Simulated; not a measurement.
Ti₄O₇ in space group P-1 (No. 2; Pearson symbol aP22), plane-wave PAW PBE, all energies at zero smearing, with the estimated change up to a 700 eV cutoff added, with one set of potentials and settings (totals compare only within such a set). Cell of 22 atoms (8 Ti, 14 O): -27972.410 eV.

| element | reference phase | E (eV/atom) |
|---|---|---|
| Ti | P6/mmm, 3 atoms in the cell | -2499.6739 |
| O | C2/m, 4 atoms in the cell, spin-polarised | -565.0000 |

Formation energy per atom, worked out: (-27972.410 − 8×(-2499.6739) − 14×(-565.0000))/22 = -2.955 eV/atom (-285 kJ per mol of atoms), at 0 K, without zero-point energy or fitted corrections.

Measured, for comparison: ΔH_f (eV/atom) -3.21 [room temperature; 298 K; as given in McBride, Gordon, Reno, NASA TM-4513 (1993)] against -2.96. The calculation is for a static lattice.

The first step of the workflow began from a Materials Project structure, measured or hypothetical; the Crystallography Open Database files this formula in space group No. 2, but the cells were not matched. Whether it is the stable phase at ambient conditions was not checked. The cell was relaxed with PBE under the symmetry of its start; whether a distortion lowers the energy is not shown. Spin order of the final state: ferromagnetic, the only order run, not a proven ground state. No Hubbard U is applied. The references are the lowest solids computed at this level, not always the standard phases (solids in place of the gases).

Potentials: the later of the program's two PAW sets.
